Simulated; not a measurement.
Input file for the program: R-CCSD(T)/aug-cc-pVDZ on C2H2 (SMILES C#C) with ghost functions.

Input:
```yaml
crystal:
  periodic: [false, false, false]
  atoms:
    - {symbol: C, position_ang: [0.25506446, -0.53644241, 3.39846812]}
    - {symbol: C, position_ang: [-0.23015274, 0.55913527, 3.39748424]}
    - {symbol: H, position_ang: [0.68601149, -1.50909023, 3.40737860]}
    - {symbol: H, position_ang: [-0.66090610, 1.53188440, 3.40465836]}
basis:
  gaussian:
    orbitals: aug-cc-pVDZ
    ghost_atoms:
      - {symbol: F, position_ang: [-0.03245971, -0.01161536, 0.34874149]}
      - {symbol: H, position_ang: [-0.01822541, -0.00444956, 1.28328892]}
magnetization: {spin_polarized: false}
correlation: {method: ccsd_t, electrons: outside_noble_gas}
scf: {lower_state_search: off}
```

Program output:

```
WARN dft: RAYON_NUM_THREADS=2 ignored (pool sized by the plan → 2); use --threads N
Functional definition: HF
these checks for a lower state are left out or cut short: stability, starts, cluster_reference, orbital_swaps, neighbouring_geometries, increment
integrals: 0.10 GiB planned
860 factors; integrals over basis functions are off by at most 9.6e-4 eV
mean field: 0.15 GiB planned
mean field evaluation 1: about -2089.0930 eV, gradient 2.3e1 eV
mean field evaluation 2: about -2089.0932 eV, gradient 2.3e1 eV
mean field evaluation 4: about -2090.6091 eV, gradient 1.6e0 eV
mean field evaluation 8: about -2090.6190 eV, gradient 3.8e-5 eV
mean field -2090.61902374 eV, -76.8288320499 hartree, gradient 1.1e-6 eV, S^2 0.000000; 0 other end points of the search recorded, 0 dependent functions left out
2 core orbitals not correlated
reference -2090.61902374 eV, -76.8288320499 hartree; 5, 5 occupied and 89, 89 virtual orbitals, 860 factors
second order -7.15643006 eV of doubles, -0.00000000 eV of singles
coupled cluster: 0.32 GiB planned
cycle   1  -7.30232646 eV  change   -1.5e-1 eV  update   6.5e-2
cycle   2  -7.53472245 eV  change   -2.3e-1 eV  update   2.2e-2
cycle   3  -7.58980152 eV  change   -5.5e-2 eV  update   1.0e-2
cycle   4  -7.59545892 eV  change   -5.7e-3 eV  update   3.2e-3
cycle   5  -7.59670132 eV  change   -1.2e-3 eV  update   7.6e-4
cycle   6  -7.59679568 eV  change   -9.4e-5 eV  update   2.0e-4
cycle   7  -7.59685752 eV  change   -6.2e-5 eV  update   4.8e-5
cycle   8  -7.59688275 eV  change   -2.5e-5 eV  update   1.6e-5
cycle   9  -7.59687962 eV  change    3.1e-6 eV  update   4.0e-6
perturbative correction -0.33398627 eV, -0.0122737691 hartree
Total energy: -2098.54988963 eV, -77.1202859956 hartree
Checks for a lower state left out: stability, starts, cluster_reference, orbital_swaps, neighbouring_geometries, increment
```

The calculation finished and met its thresholds.

Cost: very roughly 4 core-seconds.
